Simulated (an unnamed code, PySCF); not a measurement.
Species: C₂H₇Si (charge 0, doublet). It need not be the lowest isomer of its formula. 
Geometry from a B3LYP-D3(BJ)/def2-TZVP (unnamed code) optimisation:
```xyz
10

C     -1.7255    -0.5109     0.1624
C     -0.5631     0.3864     0.4233
Si     1.1297     0.1176    -0.2512
H     -2.5446     0.0310    -0.3268
H     -2.1420    -0.9052     1.0977
H     -1.4693    -1.3626    -0.4701
H     -0.7613     1.2484     1.0535
H      1.6656    -1.2051     0.1693
H      2.0492     1.1808     0.2178
H      1.1176     0.1137    -1.7391
```
Charge 0, spin multiplicity 2.


Quantity: enthalpy of formation at 298 K (from the atomisation energy, B3LYP-D3(BJ)/def2-TZVP harmonic zero-point and thermal terms from PySCF, and the atoms' enthalpies of formation in the G2/97 table, which holds older values for B and Si; no spin-orbit terms, and no core term in the frozen-core levels), in kJ/mol. Valence correlation only, unless marked. UHF or UKS for open shells. No spin-orbit coupling. No relativistic terms. The coupled-cluster limit lacks core correlation, which all-electron functionals hold. Basis-set limits of correlation are two-point, X^-3; Hartree-Fock from the larger set.

| level | program | enthalpy of formation at 298 K (kJ/mol) |
|---|---|---|
| B3LYP-D4/def2-TZVPD | unnamed code + dftd4 | 135.2 |

Estimate the value at CCSD(T)/CBS(aug-cc-pV(T+d)Z,aug-cc-pV(Q+d)Z) as computed with the unnamed code.

149.2 kJ/mol
